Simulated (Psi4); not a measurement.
# MgHSCl (SMILES [SH][Mg][Cl]): MP3/cc-pVTZ

Aim: the vertical ionisation energy of MgHSCl at MP3/cc-pVTZ, from 2 runs. 

Program for the calculation: Psi4 1.11.

2 further runs of the same task are left out: 2 set aside as unsound or not needed.

### Step 1. The structure to begin with

MgHSCl: 4 atoms, total charge 0, spin state singlet. As SMILES, `[SH][Mg][Cl]`. Geometry: relaxed at PBE0-D4/def2-TZVP.

Bond lengths: S1–Mg2 2.277 Å, Mg2–Cl3 2.177 Å, S1–H4 1.345 Å. Angles: S1–Mg2–Cl3 179.3°, Mg2–S1–H4 92.5°.

### Step 2. The energy at MP3/cc-pVTZ

The input, job.inp:

```
memory 1.6 GB

molecule system {
  0 1
  S     -0.319800     1.572300    -0.514300
  Mg    -0.241400    -0.656200    -0.055400
  Cl    -0.189400    -2.791200     0.368500
  H      0.806300     1.814800     0.180700
  symmetry c1
  no_reorient
  no_com
}

set {
  basis cc-pVTZ
  puream true
  e_convergence 1e-09
  d_convergence 1e-08
  scf_type pk
  num_frozen_docc 11
  mp_type conv
}

E, wfn = energy('mp3', return_wfn=True)
```

The run is started by

```console
$ psi4 job.inp job.out -n 1
```

job.out:

```text
[...]
  Running in c1 symmetry.
[...]
  Nuclear repulsion =  137.084831854786188
[...]
  Multiplicity = 1
[...]
  Nalpha       = 23
  Nbeta        = 23
[...]
    Number of basis functions: 116
[...]
   @RHF iter   1: -1057.33096172504656   -7.04364e-01   2.94800e-03 DIIS/ADIIS
[...]
   @RHF iter  10: -1057.40140946621977   -5.13865e-11   9.76271e-09 DIIS
[...]
    Orbital Energies [Eh]
    ---------------------
    Doubly Occupied:
       1A   -104.795744     2A    -91.932869     3A    -49.081028
       4A    -10.522171     5A     -8.936566     6A     -7.988425
       7A     -7.987853     8A     -7.987846     9A     -6.617879
      10A     -6.616791    11A     -6.616196    12A     -3.821917
      13A     -2.342777    14A     -2.342368    15A     -2.341002
      16A     -1.043819    17A     -0.932152    18A     -0.529955
      19A     -0.488919    20A     -0.446060    21A     -0.446006
      22A     -0.411473    23A     -0.372364
[...]
  @RHF Final Energy: -1057.40140946621977
   => Energetics <=
    Nuclear Repulsion Energy =            137.0848318547861879
    One-Electron Energy =               -1739.7681185041742538
    Two-Electron Energy =                 545.2818771831682625
    Total Energy =                      -1057.4014094662197749
[...]
 Multipole Moments:
 ------------------------------------------------------------------------------------
     Multipole            Electronic (a.u.)      Nuclear  (a.u.)        Total (a.u.)
 ------------------------------------------------------------------------------------
 L = 1.  Multiply by 2.5417464519 to convert [e a0] to [Debye]
 Dipole X            :         19.9338409          -19.7043633            0.2294777
 Dipole Y            :         53.8360318          -53.5797828            0.2562490
 Dipole Z            :          4.7312078           -4.6268054            0.1044024
 Magnitude           :                                                    0.3594766
[...]
	SCS-MP2 Total Energy (a.u.)        : -1057.81829028127208
	SOS-MP2 Total Energy (a.u.)        : -1057.81617385357254
[...]
	SOS-PI-MP2 Total Energy (a.u.)     : -1057.84807880644576
[...]
	MP2 Total Energy (a.u.)            : -1057.82252313667118
[...]
	SCS-MP3 Total Energy (a.u.)        : -1057.82768619138460
[...]
	MP3 Total Energy (a.u.)            : -1057.86010677712147
[...]
```

Run time: 93 s. Hardware: 1 thread of Intel Xeon Platinum 8259CL at 2.50GHz (Skylake/Cascade Lake), shared host; peak memory 1.3 GiB.

### Step 3. The doublet cation at the same level

The input, clhmgs.xyz:

```xyz
4
ClHMgS
S     -0.319800     1.572300    -0.514300
Mg    -0.241400    -0.656200    -0.055400
Cl    -0.189400    -2.791200     0.368500
H      0.806300     1.814800     0.180700
```

The input, run_ase.py:

```python
import numpy as np
from ase.calculators.psi4 import Psi4
from ase.io import read

mol = read('clhmgs.xyz')
calc = Psi4(atoms=mol, method='mp3', basis='cc-pVTZ', memory='1600MB', num_threads=1, charge=1, multiplicity=2, label='calc', reference='uhf')
calc.psi4.set_options({'puream': True, 'e_convergence': 1e-09, 'd_convergence': 1e-08, 'scf_type': 'pk', 'num_frozen_docc': 11, 'maxiter': 200, 'mp_type': 'conv'})
mol.calc = calc

print(f'energy: {mol.get_potential_energy():.6f} eV')
```

The run is started by

```console
$ python run_ase.py
```

calc.dat:

```text
[...]
  Running in c1 symmetry.
[...]
  Nuclear repulsion =  137.084831854786188
[...]
  Multiplicity = 2
[...]
  Nalpha       = 23
  Nbeta        = 22
[...]
    Number of basis functions: 116
[...]
   @UHF iter   1: -1057.02048018160599   -3.93883e-01   2.46551e-03 DIIS/ADIIS
[...]
   @UHF iter  13: -1057.08159522270944   -1.18234e-11   6.31627e-09 DIIS
[...]
   @S^2 Observed:                7.630184396E-01
[...]
    Orbital Energies [Eh]
    ---------------------
    Alpha Occupied:
       1A   -104.939674     2A    -92.286686     3A    -49.297021
       4A    -10.664758     5A     -9.288609     6A     -8.130906
       7A     -8.130238     8A     -8.130216     9A     -6.984131
      10A     -6.965329    11A     -6.964195    12A     -4.036553
      13A     -2.557141    14A     -2.556988    15A     -2.556031
      16A     -1.291408    17A     -1.181315    18A     -0.841136
      19A     -0.761555    20A     -0.733971    21A     -0.622766
      22A     -0.581703    23A     -0.581652
    Alpha Virtual:
      24A     -0.161660    25A     -0.117947    26A     -0.111136
[...]
  @UHF Final Energy: -1057.08159522270944
   => Energetics <=
    Nuclear Repulsion Energy =            137.0848318547861879
    One-Electron Energy =               -1729.1309645557034855
    Two-Electron Energy =                 534.9645374782078306
    Total Energy =                      -1057.0815952227094385
  UHF NO Occupations:
  HONO-2 :   21  A 1.9995253
  HONO-1 :   22  A 1.9943268
[...]
 Multipole Moments:
 ------------------------------------------------------------------------------------
     Multipole            Electronic (a.u.)      Nuclear  (a.u.)        Total (a.u.)
 ------------------------------------------------------------------------------------
 L = 1.  Multiply by 2.5417464519 to convert [e a0] to [Debye]
 Dipole X            :         -0.6564985            0.9322652            0.2757666
 Dipole Y            :         -0.7668834            4.3303694            3.5634861
 Dipole Z            :         -0.2903784           -0.1790903           -0.4694687
 Magnitude           :                                                    3.6048413
[...]
	SCS-MP2 Total Energy (a.u.)        : -1057.45879098276805
	SOS-MP2 Total Energy (a.u.)        : -1057.45785395571261
[...]
	SOS-PI-MP2 Total Energy (a.u.)     : -1057.48679693517420
[...]
	MP2 Total Energy (a.u.)            : -1057.46066503687871
[...]
	SCS-MP3 Total Energy (a.u.)        : -1057.46871844044699
[...]
	MP3 Total Energy (a.u.)            : -1057.50037486759447
[...]
```

The script printed:

```text
energy: -28776.050921 eV
```

Run time: 1.9 min. Hardware: 1 thread of Intel Xeon Platinum 8259CL at 2.50GHz (Skylake/Cascade Lake), shared host; peak memory 1.4 GiB.

### Step 4. What came out

Level: MP3/cc-pVTZ, 11 core orbitals frozen.

| quantity | value |
| --- | --- |
| singlet MgHSCl: total energy | -1057.86011 Eh |
| singlet MgHSCl: HOMO energy (Hartree–Fock orbitals) | -10.13 eV |
| singlet MgHSCl: LUMO energy (Hartree–Fock orbitals) | 0.63 eV |
| singlet MgHSCl: HOMO–LUMO gap (Hartree–Fock orbitals) | 10.76 eV |
| singlet MgHSCl: correlation energy (11 core orbitals frozen) | -458.7 mEh |
| doublet cation: total energy | -1057.50037 Eh |
| doublet cation: HOMO energy (Hartree–Fock orbitals) (highest over α and β) | -15.82 eV |
| doublet cation: LUMO energy (Hartree–Fock orbitals) (lowest over α and β) | -7.55 eV |
| doublet cation: correlation energy (11 core orbitals frozen) | -418.8 mEh |
| doublet cation: ⟨S²⟩ of the reference determinant | 0.763 |
| vertical ionisation energy (to the doublet cation) | 9.789 eV |

Removing an electron at fixed nuclei costs 9.79 eV (944 kJ/mol).
